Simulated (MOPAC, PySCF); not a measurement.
Noncovalent pair: H2O (SMILES O) (first 3 atoms) with C2H2 (SMILES C#C); geometry from B3LYP-D3(BJ)/def2-TZVP, rigid monomers moved along the line of their centres of mass till O1···H6 is 1.94 Å.
(charge 0, multiplicity 1):
| atom | x (Å) | y (Å) | z (Å) |
|---|---|---|---|
| O | 0.0845 | -0.3113 | -0.1099 |
| H | 0.9437 | -0.1383 | -0.5090 |
| H | -0.5401 | 0.2448 | -0.5874 |
| C | -0.0410 | -0.1350 | 2.8872 |
| C | -0.0742 | 0.0106 | 4.0762 |
| H | -0.0097 | -0.2582 | 1.8252 |
| H | -0.1048 | 0.1354 | 5.1308 |

Monomers are frozen at their geometry in the pair; levels with a basis set take the counterpoise correction. Rows marked so take none.

Rows in 6-31G* carry no dispersion term and start afresh at each structure (6-31G* with six Cartesian d functions). The state that AM1, PM3 reach isn't checked.

The values were computed with MOPAC for AM1, PM3 (differences of heats of formation); PySCF for 6-31G* rows. Each number belongs to the level named beside it.

One of these levels gives -2.31 kcal/mol for the interaction energy. Which?
A. AM1
B. PM3
C. HF/6-31G* (no counterpoise)

C, HF/6-31G* (no counterpoise). The others give -0.68 (AM1), -1.53 (PM3)
